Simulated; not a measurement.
Input file for the program: FCI/cc-pVDZ on BH3 (SMILES B), a point of a bond scan (R = 2.081 Å).

Input:
```yaml
crystal:
  periodic: [false, false, false]
  atoms:
    - {symbol: B, position_ang: [0.00000000, 0.00000000, 0.00000000]}
    - {symbol: H, position_ang: [-0.22270981, 2.06952121, -0.00252889]}
    - {symbol: H, position_ang: [-0.96039555, -0.70151079, -0.01499152]}
    - {symbol: H, position_ang: [1.08765831, -0.48107276, 0.01643660]}
basis:
  gaussian:
    orbitals: cc-pVDZ
magnetization: {spin_polarized: false}
correlation: {method: fci, electrons: outside_noble_gas}
```

Task: Give the final energy of this run.

Result: -26.4070 hartree.

Task: How many basis functions does it have, and what does it roughly cost on one machine?

Result: 29 functions; roughly 7 core-seconds.
